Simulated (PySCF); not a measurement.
Isomers of C4H7FS, one GFN2-xTB conformer each. Single-point energies are computed at PBE0/pcSseg-1 (PySCF, gas phase, no added dispersion term), electronic only.

```
            SMILES  GFN2-xTB relative energy (kcal/mol)
C[C@@H]1S[C@@H]1CF                                 15.1
       C/C=C(/F)SC                                 25.0
    CC[C@@H](F)C=S                                 24.3
       C/C=C(\F)SC                                 25.7
     F[C@@H]1CCCS1                                  0.0
```

Conformers: `[CH3:1][C@@H:2]1[S:3][C@@H:4]1[CH2:5][F:6]` with S3–C4–C5–F6 -158°; `[CH3:1]/[CH:2]=[C:3](/[F:4])[S:5][CH3:6]` with C2–C3–S5–C6 -166°; `[CH3:1][CH2:2][C@@H:3]([F:4])[CH:5]=[S:6]` with C1–C2–C3–F4 66°, C2–C3–C5–S6 65°; `[CH3:1]/[CH:2]=[C:3](\[F:4])[S:5][CH3:6]` with C2–C3–S5–C6 174°; `[F:1][C@@H:2]1[CH2:3][CH2:4][CH2:5][S:6]1` with F1–C2–C3–C4 -79°, C2–C3–C4–C5 -50°, C3–C4–C5–S6 37°, C4–C5–S6–C2 -12°.

**Question.** What does PBE0/pcSseg-1 give for the same structures?

**Answer.** 
```csv
SMILES,PBE0/pcSseg-1 E (Eh),PBE0/pcSseg-1 (kcal/mol),GFN2-xTB (kcal/mol),point group
F[C@@H]1CCCS1,-654.20775,0.0,0.0,C1
C[C@@H]1S[C@@H]1CF,-654.18301,15.5,15.1,C1
CC[C@@H](F)C=S,-654.17528,20.4,24.3,C1
C/C=C(\F)SC,-654.17219,22.3,25.7,near Cs
C/C=C(/F)SC,-654.17211,22.4,25.0,C1
```

Both levels put the same isomer lowest; measured from each level's own lowest isomer, the values differ by up to 3.9 kcal/mol (CC[C@@H](F)C=S: 24.3 against 20.4). As drawn, the highest has a C=C bond outside aromatic rings, which the lowest lacks. Neighbours under 2.5 kcal/mol apart (CC[C@@H](F)C=S and C/C=C(\F)SC; C/C=C(\F)SC and C/C=C(/F)SC) can change places with a better method, another conformer or zero-point energy. C/C=C(\F)SC and C/C=C(/F)SC are stereoisomers, 0.1 kcal/mol apart in the conformers taken.

**Question.** Which frontier levels, dipoles and rotational constants go with these structures?

**Answer.** 
```csv
SMILES,"HOMO (eV, PBE0/pcSseg-1)",LUMO (eV),dipole (D),"A, B, C (MHz)"
F[C@@H]1CCCS1,-6.76,0.86,2.73,"3845, 3145, 2108"
C[C@@H]1S[C@@H]1CF,-6.78,0.12,0.63,"4359, 2125, 1613"
CC[C@@H](F)C=S,-6.84,-2.58,1.24,"4976, 1612, 1282"
C/C=C(\F)SC,-6.07,0.53,0.49,"6679, 1694, 1376"
C/C=C(/F)SC,-6.18,0.44,0.62,"4777, 2067, 1484"
```

Time and hardware: 5 timed runs behind this (PBE0/pcSseg-1 NMR shielding; inputs of 13 atoms) took 10 to 25 s of wall time each (median 16 s), on one thread of various AMD EPYC, Arm Neoverse and Intel Xeon processors (where recorded). Some hosts were shared, so the times are rough.
